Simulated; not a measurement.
```yaml
crystal:
  periodic: [false, false, false]
  atoms:
    - {symbol: C, position_ang: [-1.197256, 0.608227, 1.401292]}
    - {symbol: S, position_ang: [-0.317434, 1.484883, 0.102402]}
    - {symbol: C, position_ang: [-0.126629, 0.170262, -1.115864]}
    - {symbol: C, position_ang: [0.777708, -0.975017, -0.696599]}
    - {symbol: S, position_ang: [2.495094, -0.490203, -0.408913]}
    - {symbol: H, position_ang: [-1.453976, 1.349267, 2.158793]}
    - {symbol: H, position_ang: [-0.581366, -0.161838, 1.867764]}
    - {symbol: H, position_ang: [-2.119533, 0.166087, 1.019184]}
    - {symbol: H, position_ang: [0.279510, 0.663978, -2.001523]}
    - {symbol: H, position_ang: [-1.119748, -0.214198, -1.370943]}
    - {symbol: H, position_ang: [0.381343, -1.482168, 0.185453]}
    - {symbol: H, position_ang: [0.816239, -1.715382, -1.500011]}
    - {symbol: H, position_ang: [2.186549, 0.561204, 0.373965]}
basis:
  gaussian: {orbitals: pcseg-2}
magnetization: {spin_polarized: true, initial_magnetization: 1}
hamiltonian: {xc: {name: revPBE}, dispersion: d4}
scf: {lower_state_search: light}
```

```sh
$ dft run in.yaml --threads 4 --pin off --events-out ev --progress --plain --max-ram 10444MiB
```

Output, abridged:

```
Error: a molecule whose nuclei and cores have a total charge of 58 cannot have a net charge of 0 together with 1 unpaired electrons
```

(1) What is wrong with this run?

Results:

(1) The number of unpaired electrons doesn't fit the electron count. The program refused the input.
